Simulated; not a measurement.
Input file:

```yaml
crystal:
  periodic: [false, false, false]
  atoms:
    - {symbol: Al, position_ang: [0.000000, 0.000000, 0.574312]}
    - {symbol: C, position_ang: [0.000000, 0.000000, -1.315163]}
    - {symbol: H, position_ang: [0.000000, 1.382040, 1.347560]}
    - {symbol: H, position_ang: [0.000000, -1.382040, 1.347560]}
    - {symbol: H, position_ang: [0.000000, 0.000000, -2.397288]}
basis:
  gaussian: {orbitals: cc-pVDZ}
magnetization: {spin_polarized: false, initial_magnetization: 4}
hamiltonian: {xc: hf}
output: {forces: true, orbitals: {seedname: orbitals}}
```

```sh
$ dft run in.yaml --threads 1 --pin off --events-out ev --progress --plain --max-ram 2393MiB
```

Log:

```
443 factors; integrals over basis functions are off by at most 9.2e-4 eV
mean field evaluation 1: about -7650.7988 eV, gradient 1.3e1 eV
mean field evaluation 2: about -7650.8022 eV, gradient 1.3e1 eV
mean field evaluation 4: about -7651.8339 eV, gradient 1.3e0 eV
mean field evaluation 8: about -7651.8411 eV, gradient 2.3e-4 eV
mean field evaluation 16: about -7652.1880 eV, gradient 1.3e-1 eV
mean field evaluation 32: about -7652.0615 eV, gradient 1.2e0 eV
mean field evaluation 64: about -7648.7703 eV, gradient 7.9e0 eV
mean field evaluation 96: about -7646.8327 eV, gradient 8.3e0 eV
mean field -7652.18832881 eV, -281.2127342441 hartree, gradient 1.8e-5 eV, S^2 6.000000; 6 other end points of the search recorded, 0 dependent functions left out
the calculation of the forces begins
reference -7652.18832881 eV, -281.2127342441 hartree; 13, 9 occupied and 34, 38 virtual orbitals, 443 factors
WARN: the results are in doubt because the forces break the atoms' symmetry
Total energy: -7652.18832881 eV, -281.2127342441 hartree
Atom 0 at     0.000000     0.000000     0.574312 Å, force    -0.000000     3.428101    -1.105188 eV/Å
Atom 1 at     0.000000     0.000000    -1.315163 Å, force     0.000000    -0.455237    -1.164325 eV/Å
Atom 2 at     0.000000     1.382040     1.347560 Å, force     0.000000    -0.618443     0.639354 eV/Å
Atom 3 at     0.000000    -1.382040     1.347560 Å, force    -0.000000    -2.267504     1.444766 eV/Å
Atom 4 at     0.000000     0.000000    -2.397288 Å, force    -0.000000    -0.086917     0.185393 eV/Å
Dipole moment:    -0.000000    -0.538081     0.151544 e Å
In doubt: the forces break the atoms' symmetry
```

Ran on 1 thread of Intel Xeon Platinum 8259CL, shared host: 1.2 s wall, 0.09 GiB peak host memory.
